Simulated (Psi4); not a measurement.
# A workflow on CH5Al (AlH2Me), part 3 of 3

Psi4 1.11. The steps go on from the part before.

**6. Results**

This closing draws on all 3 parts.

```
                                                               quantity          value
                     run 1, M06-2X/aug-cc-pVDZ: total energy at the end  -283.47099 Eh
                               run 1, M06-2X/aug-cc-pVDZ: dipole moment         0.68 D
                                 run 1, M06-2X/aug-cc-pVDZ: HOMO energy       -9.21 eV
                                 run 1, M06-2X/aug-cc-pVDZ: LUMO energy       -0.89 eV
                               run 1, M06-2X/aug-cc-pVDZ: HOMO–LUMO gap        8.32 eV
                                    doublet cation, run 2: total energy  -283.07284 Eh
              doublet cation, run 2: HOMO energy (highest over α and β)      -14.96 eV
               doublet cation, run 2: LUMO energy (lowest over α and β)      -12.31 eV
                                            doublet cation, run 2: ⟨S²⟩          0.774
                         doublet cation, run 3: total energy at the end  -283.10490 Eh
              doublet cation, run 3: HOMO energy (highest over α and β)      -15.73 eV
               doublet cation, run 3: LUMO energy (lowest over α and β)       -9.66 eV
                                            doublet cation, run 3: ⟨S²⟩          0.759
                                run 4, M06-2X/aug-cc-pVDZ: total energy  -283.40985 Eh
                               run 4, M06-2X/aug-cc-pVDZ: dipole moment         3.09 D
                                 run 4, M06-2X/aug-cc-pVDZ: HOMO energy       -6.98 eV
                                 run 4, M06-2X/aug-cc-pVDZ: LUMO energy       -0.94 eV
                               run 4, M06-2X/aug-cc-pVDZ: HOMO–LUMO gap        6.04 eV
adiabatic ionisation energy (to the doublet cation, no zero-point term)       9.962 eV
```

**Reading.** The adiabatic ionisation energy (to the doublet cation, no zero-point term) is 9.96 eV (230 kcal/mol). The optimisation (run 1, M06-2X/aug-cc-pVDZ) took 8 steps and changed the energy by -0.047 eV. The optimisation (doublet cation, run 3) took 9 steps and changed the energy by -0.872 eV.

Cost: 4 timed runs behind this (inputs of 7 atoms) took 12 s to 3.8 min of wall time each, on one thread of AMD EPYC 7B13 (Zen 3). The hosts were shared with other jobs, which can slow a run.
